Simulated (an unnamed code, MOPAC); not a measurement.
Reaction (SMILES): C=CC=C → C=CC=[CH] + H atom (the C-H bond breaks)

Wanted: bond dissociation energy (enthalpy at 298 K), in kcal/mol. Conventions: non-relativistic; dispersion terms only where a functional's name holds one; 6-31G* and kin with 6d, 5d where marked; open shells spin-unrestricted; spin-orbit terms left out. Ab initio and DFT rows: single points at B3LYP-D3(BJ) geometries (unnamed code), with unscaled harmonic terms from B3LYP/6-31G* at its own minima. Semi-empirical rows: MOPAC heats of formation at their own minima for 298 K.

```csv
species,coefficient,"E at B3LYP/6-31G* (unnamed code), Eh","E at wB97X-V/def2-TZVPD (unnamed code), Eh","H(298 K) - E, kcal/mol","heat of formation at PM6 (MOPAC), kcal/mol"
C=CC=C,-1,-155.99194,-155.99603,57.14,28.46
[CH]=CC=C,+1,-155.30330,-155.30606,48.51,69.80
H atom,+1,-0.50027,-0.50049,1.48,52.10
```

 1 Eh = 627.5095 kcal/mol.

Compute it at each level from the table.


- B3LYP/6-31G*: the sum of coefficient times E is 0.18837 Eh, or 118.20 kcal/mol; the thermal terms add -7.15. Result: 111.1 kcal/mol.
- wB97X-V/def2-TZVPD: the sum of coefficient times E is 0.18948 Eh, or 118.90 kcal/mol; the thermal terms add -7.15. Result: 111.8 kcal/mol.
- PM6: the sum of coefficient times heat of formation is 93.44 kcal/mol; it needs no thermal term.
